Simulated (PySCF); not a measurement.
## Induced dipoles and field energies

Species: C3H4N2O.
Atom-mapped SMILES: `[CH3:1][c:2]1[n:3][cH:4][n:5][o:6]1` (hydrogens: H7, H8, H9 on C1; H10 on C4)

Geometry (GFN2-xTB, Å), atoms numbered from 1 in this order:
```
atom  x, y, z in Å
C1    -1.535   -0.055    0.772
C2    -0.147   -0.035    0.273
N3     0.852    0.659    0.732
C4     1.873    0.298   -0.086
N5     1.531   -0.564   -0.994
O6     0.209   -0.794   -0.772
H7    -2.217    0.251   -0.019
H8    -1.803   -1.064    1.079
H9    -1.619    0.623    1.616
H10    2.866    0.686    0.006
```

Level: PBE0/def2-SVPD (PySCF); nuclei fixed, core orbitals frozen in the response. Permanent dipole (-1.645, 0.413, 1.116) D (1 au = 2.5417 D). Static polarisability (au):

```
x   61.80  3.40 -6.16
y    3.40 40.72  6.12
z   -6.16  6.12 44.24
```

Only the terms in μ and α are kept: μ(F) = μ + αF and ΔE = −μ·F − ½ F·αF.

Question: A field of 0.003 au (0.154 V/Å) is applied along each axis in both senses. Find the induced dipole, the size of the total dipole and the two energy terms.

Answer: 
```csv
field along,induced x (D),induced y (D),induced z (D),total size (D),−μ·F (kJ/mol),−½F·αF (kJ/mol)
+x,0.471,0.026,-0.047,1.647,+5.098,-0.730
−x,-0.471,-0.026,0.047,2.446,-5.098,-0.730
+y,0.026,0.310,0.047,2.121,-1.280,-0.481
−y,-0.026,-0.310,-0.047,1.986,+1.280,-0.481
+z,-0.047,0.047,0.337,2.277,-3.458,-0.523
−z,0.047,-0.047,-0.337,1.815,+3.458,-0.523
```

Question: For the field (0.0006, 0.0018, 0.0000) au, what is the induced dipole, and what angle does it make with the field?

Answer: αF = (0.110, 0.191, 0.019) D, at 12.4° to the field. The polarisability along this direction, F·αF/F², is 44.87 au, against a mean of 48.92 au.

Question: At what field along the permanent dipole would the induced dipole along it equal the permanent one, in this linear picture?

Answer: The polarisability along the dipole is 61.36 au, so F = 0.7988 au / 61.36 au = 0.0130 au = 0.67 V/Å; higher-order terms are ignored.

Question: What field makes μF equal to kT at 400 K?

Answer: kT = 1.2667 × 10⁻³ Eh, so F = 0.00159 au = 8.15 MV/cm.

Question: Induction energy −ᾱe²/2R⁴ of a unit charge at 15 Å, the molecule taken as a point?

Answer: R = 28.35 bohr, so the energy is −48.9/(2 × 28.35⁴) Eh = -0.0995 kJ/mol. The charge–dipole term at its most favourable orientation, −μe/R², is -2.61 kJ/mol.

Isolated species at its GFN2-xTB geometry, gas phase.

The TDDFT PBE0/def2-SVPD run behind this (10 atoms in its input) took 15 s (wall time) on one thread (processor not recorded).
